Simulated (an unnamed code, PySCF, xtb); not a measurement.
Stretching the C1–Si2 bond in CH6Si (SMILES C[SiH3]) (multiplicity 1 held, fragments rigid). Energies count from the point at 1.876 Å.
Geometry at that point (charge 0, multiplicity 1):
```xyz
8

C     -1.236    -0.116     0.019
Si     0.631     0.059    -0.010
H     -1.684     0.596     0.715
H     -1.528    -1.121     0.329
H     -1.660     0.068    -0.970
H      1.021     1.427    -0.432
H      1.233    -0.910    -0.957
H      1.200    -0.192     1.337
```

| level | energy at R = 6.004 Å (kcal/mol) | cost |
|---|---|---|
| GFN2-xTB | 108.22 | - |
| R-HF/6-31G* | 190.61 | - |
| U-HF/6-31G* | 75.58 | - |
| R-HF/cc-pV(T+d)Z | 186.32 | - |
| U-HF/cc-pV(T+d)Z | 74.99 | - |
| U-PBE/cc-pV(T+d)Z | 98.34 | - |
| R-r2SCAN/cc-pV(T+d)Z | 132.79 | ×2 |
| U-r2SCAN/cc-pV(T+d)Z | 95.07 | - |
| R-B3LYP/cc-pV(T+d)Z | 134.10 | ×0.9 |
| U-wB97X-V/cc-pV(T+d)Z | 103.71 | - |
| R-MP2/6-31G* | 98.00 | - |
| U-MP2/cc-pV(T+d)Z | 102.34 | - |
| U-SCS-MP2/cc-pV(T+d)Z | 101.79 | - |
| U-CCSD/cc-pV(T+d)Z | 97.64 | - |
| U-CCSD(T)/cc-pV(T+d)Z | 99.51 | - |
| CASSCF(2,2)/cc-pV(T+d)Z | 85.71 | - |
| SC-NEVPT2 on CASSCF(2,2)/cc-pV(T+d)Z | 99.71 | - |
| FIC-NEVPT4(SD) on CASSCF(2,2)/cc-pV(T+d)Z | 98.54 | - |
| FIC-MRCISD on CASSCF(2,2)/cc-pV(T+d)Z | 97.57 | - |
| FIC-MRCISD+Q on CASSCF(2,2)/cc-pV(T+d)Z | 98.80 | - |

The rows run from 74.99 (U-HF/cc-pV(T+d)Z) to 190.61 kcal/mol (R-HF/6-31G*). In cc-pV(T+d)Z the value moves U-HF 74.99, U-MP2 102.34, U-CCSD 97.64, U-CCSD(T) 99.51, a shift of 24.52 from U-HF to U-CCSD(T). The 3 U-functionals in cc-pV(T+d)Z without D3 or D4 span 8.64, from U-r2SCAN to U-wB97X-V.

R- and RO- levels are restricted; in cc, def2 and unpolarised 6-31G sets they are followed outwards from rest. Unrestricted levels (U-) break spin symmetry where that is lower. Active spaces are followed from a long bond inwards. Levels need not reach the same state.

Correlated levels freeze the cores. Rows in 6-31G* carry no dispersion term and start afresh at each structure (6-31G* with six Cartesian d functions). MP2/6-31G* freezes PySCF's default core.

Doubts at one or more of the structures used: a restricted determinant that unrestricted orbitals would lower (R-HF/6-31G*, R-HF/cc-pV(T+d)Z, R-r2SCAN/cc-pV(T+d)Z, R-B3LYP/cc-pV(T+d)Z, R-MP2/6-31G*); a spin-contaminated determinant (U-HF/6-31G*, U-HF/cc-pV(T+d)Z, U-PBE/cc-pV(T+d)Z, U-r2SCAN/cc-pV(T+d)Z, U-wB97X-V/cc-pV(T+d)Z, U-MP2/cc-pV(T+d)Z, U-SCS-MP2/cc-pV(T+d)Z, U-CCSD/cc-pV(T+d)Z, U-CCSD(T)/cc-pV(T+d)Z).

Programs: the unnamed code with Gaussian orbitals; PySCF for 6-31G* rows; xtb for the GFN methods. Each number belongs to the level named beside it. The GFN methods have no spin term and hold the electronic entropy of 300 K.

Costs are rough ratios of core time to R-PBE/cc-pV(T+d)Z (about 2.2 s over the structures, on one shared machine); a dash marks a level with no comparable run of its own.
